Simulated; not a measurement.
# CHOS (charge +1): harmonic frequencies at the relaxed geometry in Python

At which frequencies does CHOS (charge +1) vibrate? The task is harmonic frequencies at the relaxed geometry, for CHOS (charge +1). SMILES: OC#[S+].

Program: an electronic-structure code, driven from Python. Level of theory: CAM-B3LYP/def2-SVP. These are calculated values, not measurements.

## Step 1: Starting point

Bond lengths: O1–C2 1.323 Å, C2–S3 1.784 Å, O1–H4 0.969 Å. Angles: O1–C2–S3 177.2°, C2–O1–H4 108.1°.

The script holds or builds the structure itself.

## Step 2: The script

The input, freq_chos.py:

```python
import itertools

import dft as az
from ase import Atoms
from ase.data import atomic_numbers, covalent_radii
from ase.thermochemistry import IdealGasThermo
import numpy as np

geometry = (
    az.Crystal.molecule()
    .atom('O', [-1.0066, -0.3152, 0.1255])
    .atom('C', [0.2681, -0.186, -0.2051])
    .atom('S', [1.9886, 0.0625, -0.6041])
    .atom('H', [-1.2501, 0.4388, 0.6837])
)

calculation = (
    geometry.calculation()
    .basis(gaussian='def2-SVP')
    .functional('cam_b3lyp')
    .charge(1)
)
symbols = [site.symbol for site in geometry.cartesian_sites]
start = np.array([site.position_ang for site in geometry.cartesian_sites], dtype=float)
def progress(event):
    if event['event'] == 'relax_step':
        row = event['data']
        print(f'step {row["step"]:3d}  E = {row["lagrangian_ev"]:.6f} eV  largest force component {row["allowed_force_max_ev_ang"]:.4f} eV/A')


data = calculation.relax(force_tolerance=0.003, max_steps=100).session().plan().execute(on_event=progress).report
end = np.array(data['positions_ang'])

radius = [covalent_radii[atomic_numbers[s]] for s in symbols]
span = lambda where, i, j: np.linalg.norm(where[i] - where[j])
bonded = [(i, j) for i, j in itertools.combinations(range(len(symbols)), 2) if min(span(start, i, j), span(end, i, j)) < 1.2 * (radius[i] + radius[j])]
print('pair        before    after (A)')
for i, j in bonded:
    print(f'{symbols[i]}{i}-{symbols[j]}{j}'.ljust(10), f'{span(start, i, j):8.4f} {span(end, i, j):8.4f}')

minimum = az.Crystal.molecule()
for symbol, place in zip(symbols, end):
    minimum = minimum.atom(symbol, place.tolist())
vibrating = (
    minimum.calculation()
    .basis(gaussian='def2-SVP')
    .functional('cam_b3lyp')
    .charge(1)
    .phonons(temperatures=(200, 600, 100))
)
vib = vibrating.run(threads=1).report['vibrations']
sums = vib['harmonic_sums']
modes = [m['omega_inv_cm'] for m in sums['modes_at_gamma'] if m['rigid_motion'] == 'no']
for number, w in enumerate(modes, start=1):
    print(f'mode {number:2d} {w:9.1f} 1/cm {w / 8065.544 * 1000:8.2f} meV')
print('imaginary modes:', sum(w < 0 for w in modes), ' zero-point energy:', round(sums['zero_point_energy_ev'], 4), 'eV')
gas = IdealGasThermo(vib_energies=[w / 8065.544 for w in modes if w > 0], geometry='linear' if len(modes) == 3 * len(symbols) - 5 else 'nonlinear',
                     atoms=Atoms(symbols, positions=end), symmetrynumber=1, spin=0.0)
print(f'H(298 K) - E = {gas.get_enthalpy(298.15, verbose=False):.4f} eV')
print(f'S(298 K, 1 bar) = {96485.33 * gas.get_entropy(298.15, 1e5, verbose=False):.1f} J/(mol K) with symmetry number 1')
```

## Step 3: The input behind the calls

The engine receives this input (first run):

```yaml
crystal:
  periodic: [false, false, false]
  atoms:
    - { symbol: O, position_ang: [-1.0066, -0.3152, 0.1255] }
    - { symbol: C, position_ang: [0.2681, -0.186, -0.2051] }
    - { symbol: S, position_ang: [1.9886, 0.0625, -0.6041] }
    - { symbol: H, position_ang: [-1.2501, 0.4388, 0.6837] }
basis:
  gaussian:
    orbitals: def2-SVP
hamiltonian:
  xc: cam_b3lyp
total_charge: 1.0
relax:
  f_tol: 0.003
  max_steps: 100
```

## Step 4: Launch

Command:

```console
python freq_chos.py
```

Output:

```text
step   1  E = -13917.310173 eV  largest force component 8.5544 eV/A
step   2  E = -13919.034134 eV  largest force component 4.7719 eV/A
step   3  E = -13919.033272 eV  largest force component 7.3340 eV/A
step   4  E = -13919.344527 eV  largest force component 0.6724 eV/A
step   5  E = -13919.359113 eV  largest force component 0.2709 eV/A
step   6  E = -13919.364451 eV  largest force component 0.0750 eV/A
step   7  E = -13919.364465 eV  largest force component 0.0938 eV/A
step   8  E = -13919.364521 eV  largest force component 0.0030 eV/A
pair        before    after (A)
O0-C1        1.3232   1.2274
O0-H3        0.9692   0.9866
C1-S2        1.7836   1.4998
mode  1     433.4 1/cm    53.73 meV
mode  2     476.9 1/cm    59.12 meV
mode  3     935.1 1/cm   115.94 meV
mode  4     961.2 1/cm   119.17 meV
mode  5    1991.6 1/cm   246.93 meV
mode  6    3597.2 1/cm   445.99 meV
imaginary modes: 0  zero-point energy: 0.5204 eV
H(298 K) - E = 0.6398 eV
S(298 K, 1 bar) = 251.5 J/(mol K) with symmetry number 1
```

Wall time 23 s (1 thread of Arm Neoverse V2, shared host); peak memory 0.24 GiB.

## Step 5: Inputs of later runs

The engine's inputs for the other runs:

Run 2, against run 1:

```diff
@@ -4,4 +4,4 @@
-    - { symbol: O, position_ang: [-1.0066, -0.3152, 0.1255] }
-    - { symbol: C, position_ang: [0.2681, -0.186, -0.2051] }
-    - { symbol: S, position_ang: [1.9886, 0.0625, -0.6041] }
-    - { symbol: H, position_ang: [-1.2501, 0.4388, 0.6837] }
+    - { symbol: O, position_ang: [-0.8315364929092297, -0.26213013435846094, 0.10254814055323852] }
+    - { symbol: C, position_ang: [0.3523168630512906, -0.10515334581085259, -0.18093670663226355] }
+    - { symbol: S, position_ang: [1.792134185309178, -0.018120154749392412, -0.5917620670050456] }
+    - { symbol: H, position_ang: [-1.3129145554512387, 0.385503634918706, 0.6701506330840706] }
@@ -14,3 +14,5 @@
-relax:
-  f_tol: 0.003
-  max_steps: 100
+phonons:
+  temperatures:
+    t_min: 200.0
+    t_max: 600.0
+    t_step: 100.0
```

## Step 6: The engine's runs

The 2 runs, in the order started:

```
run  kind of run  energy from run 1 (eV)  SCF cycles in all  CPU time (s)
  1   relaxation                  0.0000                 73            11
  2      phonons                  0.0000                121            12
```

## Step 7: How the relaxation of run 1 went

Step by step:

| step | E - E(step 1) (eV) | largest force component (eV/Å) |
| --- | --- | --- |
| 1 | 0.0000 | 8.5544 |
| 2 | -1.7240 | 4.7719 |
| 3 | -1.7231 | 7.3340 |
| 4 | -2.0344 | 0.6724 |
| 5 | -2.0489 | 0.2709 |
| 6 | -2.0543 | 0.0750 |
| 7 | -2.0543 | 0.0938 |
| 8 | -2.0543 | 0.0030 |

Step 1 is the start. Step 3 was tried and not accepted.

Before: Bond lengths: O1–C2 1.323 Å, C2–S3 1.784 Å, O1–H4 0.969 Å. Angles: O1–C2–S3 177.2°, C2–O1–H4 108.1°.

After: Bond lengths: O1–C2 1.227 Å, C2–S3 1.500 Å, O1–H4 0.987 Å. Angles: O1–C2–S3 175.3°, C2–O1–H4 121.3°.

## Step 8: Vibrations

Frequencies (cm⁻¹; negative: imaginary): 433, 477, 935, 961, 1992, 3597.

## Step 9: Results

```
                             quantity        value
                        runs compared            2
     moves of the relaxation of run 1            6
               energy gained in run 1     2.054 eV
last largest force component of run 1  0.0030 eV/Å
                    highest frequency    3597 cm⁻¹
                      imaginary modes            0
                    zero-point energy     0.520 eV
```

**Reading.** Run 1: The relaxation took 6 moves; the largest shift is 0.213 Å, of atom 3 (S). All frequencies are real, so the geometry is a minimum. The values are harmonic; measured fundamentals also hold anharmonic shifts, mostly downward for stretches. Caveats:
- The frequencies are harmonic and unscaled, in a modest basis.
- The entropy takes a symmetry number of 1; a symmetric molecule's is lower by R ln(sigma).
